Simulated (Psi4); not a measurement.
# P3H3 (cyclo-(PH)3) at CCSD(T)/def2-SVP (Cholesky decomposition, Cholesky for correlation)

What is the energy difference between two shapes of P3H3 (cyclo-(PH)3) at CCSD(T)/def2-SVP (Cholesky decomposition, Cholesky for correlation)? 

The results are computed with Psi4 1.11.

1 further run of the same task is left out (set aside as unsound or not needed).

**1. The molecule**

P3H3: 6 atoms, total charge 0, spin state singlet. Geometry: relaxed at GFN2-xTB.

Bond lengths: P1–P2 2.199 Å, P1–P3 2.168 Å, P2–P3 2.168 Å, P1–H4 1.401 Å, P2–H5 1.401 Å, P3–H6 1.401 Å. Angles: P1–P2–P3 59.5°, P2–P1–P3 59.5°, P1–P3–P2 60.9°, P1–P2–H5 97.4°, P3–P2–H5 94.1°, P2–P1–H4 97.4°, P3–P1–H4 94.1°, P1–P3–H6 93.9°, P2–P3–H6 93.9°.

**2. A single-point energy at CCSD(T)/def2-SVP (Cholesky decomposition, Cholesky for correlation)**

Input file calc.inp:

```
memory 1600 mb

molecule {
  0 1
  P      1.079820    -0.436260     0.558450
  P     -0.155940     1.281560    -0.039180
  P     -0.438170    -0.654020    -0.974030
  H      0.251790    -0.903660     1.587250
  H     -1.185550     1.094390     0.892150
  H      0.448060    -0.382020    -2.024650
  symmetry c1
  no_reorient
  no_com
}

set {
  basis       def2-SVP
  scf_type    cd
  freeze_core true
  cc_type     cd
}

E = energy('ccsd(t)')
print_variables()
```

Run with:

```bash
psi4 calc.inp calc.out -n 1
```

calc.out:

```text
[...]
  Running in c1 symmetry.
[...]
  Nuclear repulsion =  199.171741553215043
[...]
  Multiplicity = 1
[...]
  Nalpha       = 24
  Nbeta        = 24
[...]
    Number of basis functions: 69
[...]
   @RHF iter   1: -1023.59642471452059   -1.53307e-01   2.51757e-03 ADIIS/DIIS
[...]
   @RHF iter  11: -1023.63042317769214   -8.64020e-12   7.74176e-09 DIIS
[...]
    Orbital Energies [Eh]
    ---------------------
    Doubly Occupied:
       1A    -79.930108     2A    -79.930088     3A    -79.929820
       4A     -7.503294     5A     -7.503047     6A     -7.503040
       7A     -5.401541     8A     -5.401108     9A     -5.401073
      10A     -5.399987    11A     -5.399928    12A     -5.399749
      13A     -5.399474    14A     -5.399346    15A     -5.399271
      16A     -0.992976    17A     -0.757113    18A     -0.756565
      19A     -0.555545    20A     -0.510299    21A     -0.451573
      22A     -0.388372    23A     -0.369828    24A     -0.358660
[...]
  @RHF Final Energy: -1023.63042317769214
   => Energetics <=
    Nuclear Repulsion Energy =            199.1717415532150426
    One-Electron Energy =               -1813.5207192064699484
    Two-Electron Energy =                 590.7185544755627689
    Total Energy =                      -1023.6304231776921370
[...]
 Multipole Moments:
 ------------------------------------------------------------------------------------
     Multipole            Electronic (a.u.)      Nuclear  (a.u.)        Total (a.u.)
 ------------------------------------------------------------------------------------
 L = 1.  Multiply by 2.5417464519 to convert [e a0] to [Debye]
 Dipole X            :        -13.0640392           12.8500432           -0.2139960
 Dipole Y            :         -5.1495304            5.0605165           -0.0890139
 Dipole Z            :         12.2171570          -12.0312248            0.1859321
 Magnitude           :                                                    0.2971339
[...]
      * MP2 total energy:                 -1023.979752666086
[...]
      * CCSD total energy:                -1024.025786340405
[...]
      * CCSD(T) total energy               -1024.041650977479
[...]
```

It took 4.2 s on 1 thread of INTEL XEON PLATINUM 8581C at 2.30GHz (Emerald Rapids), shared host; peak memory 0.21 GiB.

**3. The distorted shape**

Input file h3p3.py:

```python
import psi4

psi4.set_memory(1600000000)
psi4.set_num_threads(1)
psi4.set_output_file('h3p3.out', False)

geom = psi4.geometry("""
0 1
P      2.04390132    -0.78219544     0.91125050
P     -0.14834161     2.49383755    -0.04904784
P     -0.84535575    -1.17721056    -1.78324006
H      0.56388294    -1.69485946     3.04725708
H     -2.27155663     2.07869685     1.80284786
H      0.79766852    -0.64673231    -3.83665048
units bohr
symmetry c1
no_reorient
no_com
""")

psi4.set_options({
    'basis': 'def2-SVP',
    'reference': 'rhf',
    'scf_type': 'cd',
    'freeze_core': True,
    'cc_type': 'cd',
})

e_tot, wfn = psi4.energy("ccsd(t)", return_wfn=True)
print(f'total energy {e_tot:.8f} hartree = {e_tot * 27.211386:.5f} eV')
```

Run with:

```bash
python h3p3.py
```

h3p3.out:

```text
[...]
  Running in c1 symmetry.
[...]
  Nuclear repulsion =  201.234823267061813
[...]
  Multiplicity = 1
[...]
  Nalpha       = 24
  Nbeta        = 24
[...]
    Number of basis functions: 69
[...]
   @RHF iter   1: -1023.58640986458579   -1.10066e-01   2.51074e-03 ADIIS/DIIS
[...]
   @RHF iter  11: -1023.62100017867965   -9.09495e-12   8.55776e-09 DIIS
[...]
    Orbital Energies [Eh]
    ---------------------
    Doubly Occupied:
       1A    -79.936029     2A    -79.929761     3A    -79.929530
       4A     -7.507813     5A     -7.503773     6A     -7.503487
       7A     -5.405918     8A     -5.404443     9A     -5.403663
      10A     -5.402134    11A     -5.401544    12A     -5.400647
      13A     -5.400196    14A     -5.399765    15A     -5.399732
      16A     -1.003776    17A     -0.750979    18A     -0.741436
      19A     -0.555762    20A     -0.509087    21A     -0.441911
      22A     -0.390598    23A     -0.375928    24A     -0.358493
[...]
  @RHF Final Energy: -1023.62100017867965
   => Energetics <=
    Nuclear Repulsion Energy =            201.2348232670618131
    One-Electron Energy =               -1817.5988383692827028
    Two-Electron Energy =                 592.7430149235412955
    Total Energy =                      -1023.6210001786796511
[...]
 Multipole Moments:
 ------------------------------------------------------------------------------------
     Multipole            Electronic (a.u.)      Nuclear  (a.u.)        Total (a.u.)
 ------------------------------------------------------------------------------------
 L = 1.  Multiply by 2.5417464519 to convert [e a0] to [Debye]
 Dipole X            :        -15.0014962           14.8430542           -0.1584419
 Dipole Y            :         -7.8588974            7.7535783           -0.1053191
 Dipole Z            :         12.9649727          -12.8021065            0.1628661
 Magnitude           :                                                    0.2504423
[...]
      * MP2 total energy:                 -1023.971861657564
[...]
      * CCSD total energy:                -1024.017823718574
[...]
      * CCSD(T) total energy               -1024.033831819914
[...]
```

Standard output:

```text
total energy -1024.03383182 hartree = -27865.37987 eV
```

Wall time 3.9 s (1 thread of INTEL XEON PLATINUM 8581C at 2.30GHz (Emerald Rapids), shared host); peak memory 0.21 GiB.

**4. Summary of results**

At CCSD(T)/def2-SVP (Cholesky decomposition, Cholesky for correlation), 15 core orbitals frozen:

| quantity | value |
| --- | --- |
| first shape: total energy | -1024.04165 Eh |
| first shape: HOMO energy (Hartree–Fock orbitals) | -9.76 eV |
| first shape: LUMO energy (Hartree–Fock orbitals) | 3.03 eV |
| first shape: HOMO–LUMO gap (Hartree–Fock orbitals) | 12.79 eV |
| first shape: correlation energy (15 core orbitals frozen) | -411.2 mEh |
| first shape: (T) correction | -15.86 mEh |
| first shape: T1 diagnostic | 0.013 |
| distorted shape: total energy | -1024.03383 Eh |
| distorted shape: HOMO energy (Hartree–Fock orbitals) | -9.76 eV |
| distorted shape: LUMO energy (Hartree–Fock orbitals) | 2.94 eV |
| distorted shape: HOMO–LUMO gap (Hartree–Fock orbitals) | 12.70 eV |
| distorted shape: correlation energy (15 core orbitals frozen) | -412.8 mEh |
| distorted shape: (T) correction | -16.01 mEh |
| distorted shape: T1 diagnostic | 0.014 |
| energy change with the atoms displaced | 0.213 eV |

What this shows: With the atoms displaced the energy rises by 0.21 eV (20.5 kJ/mol). The first shape isn't relaxed at this level, so the change isn't measured from a minimum. The triples (first shape) make up 3.9 % of the correlation energy. The triples (distorted shape) make up 3.9 % of the correlation energy.
